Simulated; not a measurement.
The input, for the program:

```yaml
crystal:
  periodic: [false, false, false]
  atoms:
    - {symbol: Al, position_ang: [0.000000, 0.000000, 3.830233]}
    - {symbol: Ga, position_ang: [0.000000, 0.000000, -1.135767]}
    - {symbol: H, position_ang: [0.000000, 0.000000, -2.694467]}
basis:
  gaussian: {orbitals: cc-pVDZ}
magnetization: {spin_polarized: true, initial_magnetization: 3}
hamiltonian: {xc: {name: B3LYP}}
```

```sh
$ dft run in.yaml --threads 1 --pin off --events-out ev --progress --plain --max-ram 4096MiB --backend cpu
```

Log:

```
548 factors; integrals over basis functions are off by at most 1.1e-3 eV
mean field evaluation 1: about -58984.2016 eV, gradient 9.2e0 eV
mean field evaluation 2: about -58953.8920 eV, gradient 3.9e1 eV
mean field evaluation 4: about -58983.1190 eV, gradient 9.4e0 eV
mean field evaluation 8: about -58987.1342 eV, gradient 5.2e-1 eV
mean field evaluation 16: about -58987.2764 eV, gradient 8.6e-5 eV
mean field evaluation 32: about -58987.2517 eV, gradient 1.9e-4 eV
mean field evaluation 64: about -58987.2434 eV, gradient 1.8e-1 eV
mean field evaluation 96: about -58987.2764 eV, gradient 8.0e-6 eV
mean field -58987.27643693 eV, -2167.7424260450 hartree, gradient 8.0e-6 eV, S^2 3.758188; 12 other end points of the search recorded, 0 dependent functions left out
reference -58987.27666488 eV, -2167.7424344222 hartree; 24, 21 occupied and 26, 29 virtual orbitals, 548 factors
Total energy: -58987.27666488 eV, -2167.7424344222 hartree
```

Ran on 1 thread of AMD EPYC 7R13, shared host: 11 s wall, 0.18 GiB peak host memory.
